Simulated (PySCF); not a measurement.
PySCF input (BP86/6-31G* (5d)):

```python
from pyscf import gto, dft

mol = gto.M(
    atom='''
    C     1.59577276    0.60735249   -0.00303790
    C     0.14939776    0.86597711    0.00265968
    S    -0.77340361   -0.76710447   -0.00024781
    H    -2.01153521   -0.23982881    0.00574246
    H    -0.16070442    1.40486001    0.89644844
    H    -0.16656328    1.41134253   -0.88512502
    H     2.12416867    0.42528553    0.92200877
    H     2.11806883    0.43203467   -0.93284027
    ''',
    basis='6-31g*',
    charge=0,
    spin=1,
    verbose=4,
)

mf = dft.UKS(mol, xc='bp86')
mf.grids.level = 3
mf.conv_tol = 1e-9
mf.max_cycle = 100
mf.max_memory = 1500
mf.kernel()
if not mf.converged:
    mf = mf.newton()
    mf.kernel(mf.make_rdm1())
mo, _, stable, _ = mf.stability(return_status=True)
if not stable:
    mf.kernel(mf.make_rdm1(mo, mf.mo_occ))
    stable = mf.stability(return_status=True)[2]
mf.dip_moment()
```

From the last part of the output:

```
  HOMO = -0.184136520968  LUMO = -0.104085211272  gap/eV = 2.17831
cycle= 6 E= -477.353510757054  delta_E= -1.73e-05  |g|= 0.00117  |ddm|= 0.00828
  alpha nocc = 17  HOMO = -0.184069777101371  LUMO = -0.00489146062211132
  beta  nocc = 16  HOMO = -0.199821453294807  LUMO = -0.103786768451856
  HOMO = -0.184069777101  LUMO = -0.103786768452  gap/eV = 2.18461
cycle= 7 E= -477.353511718803  delta_E= -9.62e-07  |g|= 0.000455  |ddm|= 0.00214
  alpha nocc = 17  HOMO = -0.184147786828876  LUMO = -0.00481074037119722
  beta  nocc = 16  HOMO = -0.19969631612943  LUMO = -0.103824028210216
  HOMO = -0.184147786829  LUMO = -0.10382402821  gap/eV = 2.18572
cycle= 8 E= -477.353511802874  delta_E= -8.41e-08  |g|= 0.000222  |ddm|= 0.000863
  alpha nocc = 17  HOMO = -0.184123304275031  LUMO = -0.00483035950470478
  beta  nocc = 16  HOMO = -0.199725966157076  LUMO = -0.103802625426424
  HOMO = -0.184123304275  LUMO = -0.103802625426  gap/eV = 2.18564
cycle= 9 E= -477.353511848303  delta_E= -4.54e-08  |g|= 3.98e-05  |ddm|= 0.000306
  alpha nocc = 17  HOMO = -0.184125363757549  LUMO = -0.00483123092989146
  beta  nocc = 16  HOMO = -0.199728915802402  LUMO = -0.103806027478647
  HOMO = -0.184125363758  LUMO = -0.103806027479  gap/eV = 2.18560
cycle= 10 E= -477.353511849426  delta_E= -1.12e-09  |g|= 1.25e-05  |ddm|= 7.9e-05
  alpha nocc = 17  HOMO = -0.184123155297231  LUMO = -0.00483035211922678
  beta  nocc = 16  HOMO = -0.199727619960512  LUMO = -0.103804673804813
  HOMO = -0.184123155297  LUMO = -0.103804673805  gap/eV = 2.18558
cycle= 11 E= -477.353511849535  delta_E= -1.09e-10  |g|= 3.33e-06  |ddm|= 2.16e-05
  alpha nocc = 17  HOMO = -0.184124734037169  LUMO = -0.00483093249710453
  beta  nocc = 16  HOMO = -0.199728063265019  LUMO = -0.103806396587609
  HOMO = -0.184124734037  LUMO = -0.103806396588  gap/eV = 2.18557
Extra cycle  E= -477.353511849534  delta_E= 1.36e-12  |g|= 4.3e-06  |ddm|= 9.1e-06
converged SCF energy = -477.353511849534  <S^2> = 0.75343134  2S+1 = 2.0034284
uhf_internal: lowest eigs of H = [0.33378632 0.34244303 0.38299494]
<class 'pyscf.dft.uks.UKS'> wavefunction is stable in the internal stability analysis
Dipole moment(X, Y, Z, Debye):  0.04596,  1.73539,  0.00616
```
